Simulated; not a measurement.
HgS (P3₁21, No. 152)

These are PBE-D4 (PAW) values and carry that method's errors.

Settings: plane-wave cutoff 500 eV, 12×12×4 k mesh (along the axes of the cell as run), gaussian smearing 0.02 eV, scalar-relativistic PAW data made under PBE.

Cell: relaxed at this level.

For HgS (P3₁21, No. 152), the equilibrium volume per atom comes out as 23.82 Å³/atom and the equilibrium lattice constant a is 4.165 Å. The lattice parameter c is 9.510 Å and the band gap is 1.27 eV (on the SCF k mesh).

Spin–orbit coupling is not included.

Static lattice: no zero-point or thermal effects.
